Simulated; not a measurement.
Si₂N₂O in space group Cmc2_1 (No. 36; Si on 8b, N on 8b, O on 4a), PBE (plane waves, PAW), all energies at zero smearing, with the estimated change up to a 700 eV cutoff added, with one set of potentials and settings (totals compare only within such a set). Cell of 10 atoms (4 Si, 4 N, 2 O): -5225.332 eV.

```
element                            reference phase  E (eV/atom)
-------  -----------------------------------------  -----------
Si                      Fd-3m, 2 atoms in the cell    -635.8096
N                        Pa-3, 8 atoms in the cell    -384.0325
O        C2/m, 4 atoms in the cell, spin-polarised    -565.0000
```

Formation energy per atom, worked out: (-5225.332 − 4×(-635.8096) − 4×(-384.0325) − 2×(-565.0000))/10 = -1.596 eV/atom (-154 kJ per mol of atoms), at 0 K, without zero-point energy or fitted corrections.

Measured, for comparison: ΔH_f (eV/atom) -1.96 [room temperature; 298 K; as given in McBride, Gordon, Reno, NASA TM-4513 (1993)] against -1.60. The calculation is for a static lattice.

The workflow started from a Materials Project entry (that database holds measured and hypothetical structures alike); the Crystallography Open Database files this formula in space group No. 36, but the cells were not matched. Whether it is the stable phase at ambient conditions was not checked. The PBE relaxation kept the symmetry of its start; whether a distortion lowers the energy is not shown. The references are the lowest solids computed at this level, not always the standard phases (solids in place of the gases).

Potentials: the later of the program's two PAW sets.
